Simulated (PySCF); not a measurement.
Predicted microwave data (PBE0-D3(BJ)/def2-SVP geometry optimisation, gas phase in PySCF) for one isomer of C5H8O:

```
Rotational constants : A = 14278, B = 2085, C = 2051 MHz
Dipole components    : |μa| = 0.18 D, |μb| = 1.15 D, |μc| = 0.15 D
Inertial defect      : -31.44 u·Å²
κ                    : -0.99
```

Problem. Which candidate fits, each taken in the one conformer that was computed?
A. `[CH3:1][C@@H:2]([OH:3])[CH:4]1[CH:5]=[CH:6]1` with C1–C2–O3–H 78°, C1–C2–C4–C5 -84°
B. `[CH3:1]/[CH:2]=[C:3](/[CH3:4])[CH:5]=[O:6]` with C2–C3–C5–O6 180°
C. `[CH3:1][C@H:2]1[C@@H:3]2[C@@H:4]([OH:5])[C@H:6]12` with C3–C4–O5–H 161°
D. `[CH2:1]=[CH:2]/[CH:3]=[CH:4]/[O:5][CH3:6]` with C1–C2–C3–C4 180°, C3–C4–O5–C6 0°
E. `[O:1]=[CH:2][CH:3]1[CH2:4][CH2:5][CH2:6]1` with O1–C2–C3–C4 -130°
F. `[CH:1]1=[CH:2][O:3][CH2:4][CH2:5][CH2:6]1` with C1–C2–O3–C4 -12°, C2–O3–C4–C5 44°, O3–C4–C5–C6 -60°, C4–C5–C6–C1 43°

Solution. C. It is C[C@H]1[C@@H]2[C@@H](O)[C@H]12. The candidates at the same level (rigid rotor, commonest isotopes):

```tsv
SMILES	A (MHz)	B (MHz)	C (MHz)	μa (D)	μb (D)	μc (D)	Δ (u·Å²)	point group	rotor
O=CC1CCC1	8818	2341	2110	2.93	0.00	0.25	-33.70	Cs	near-prolate asymmetric top
C[C@@H](O)C1C=C1	6499	2884	2440	1.19	1.11	0.62	-45.90	C1	asymmetric top
C=C/C=C/OC	12903	1602	1438	0.96	0.85	0.00	-3.24	Cs	near-prolate asymmetric top
C[C@H]1[C@@H]2[C@@H](O)[C@H]12	14278	2085	2051	0.18	1.15	0.15	-31.44	–	–
C1=COCCC1	5235	4787	2726	1.03	0.66	0.26	-16.68	C1	asymmetric top
C/C=C(/C)C=O	5676	2581	1814	3.27	0.79	0.00	-6.25	Cs	asymmetric top
```

`C=C/C=C/OC` has C 30 % too low; `O=CC1CCC1` has A 38 % too low; `C/C=C(/C)C=O` has A 60 % too low; `C1=COCCC1` has B 130 % too high; `C[C@@H](O)C1C=C1` has A 54 % too low. No structure here is proved a minimum.

Cost: 6 timed runs behind this (PBE0-D3(BJ)/def2-SVP geometry optimisation; inputs of 14 atoms) took 26 to 60 s of wall time each (median 40 s), on one thread of various Arm Neoverse processors (where recorded). Some hosts were shared with other jobs.
